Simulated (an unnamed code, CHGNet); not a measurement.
# Lattice parameter c of Ti (P6/mmm, No. 191, 3 atoms in the cell; start mp-72; another form than the element's usual one) at several levels of theory

No measured value is used here.

| level (code) | value (Å) |
|---|---|
| CHGNet 0.3.0 | 2.822 |
| CHGNet-r²SCAN | 2.893 |
| LDA (unnamed code) | 2.770 |
| PBE (unnamed code) | 2.832 |
| PBEsol (unnamed code) | 2.799 |
| r²SCAN (unnamed code) | 2.825 |

The crystal itself was run without spin with r²SCAN; a magnetic state was not tried in these runs. CHGNet 0.3.0, CHGNet-r²SCAN, LDA, PBE, PBEsol, r²SCAN: the relaxation could not lower the start's symmetry, so the cell can be a saddle point above a distorted one. r²SCAN: the run has no spin polarisation, so it can have missed a magnetic state. Cutoffs and k meshes differ between the levels. The unnamed code's density-functional and Hartree–Fock values are scalar-relativistic unless marked +SOC, with PAW data made under PBE.

Machine-learned potentials (CHGNet 0.3.0, CHGNet-r²SCAN) are trained on DFT data: a solid inside that data is no test of them.

A start named mp-… is a Materials Project structure, which need not be a measured phase.

The unnamed code is an electronic-structure program.
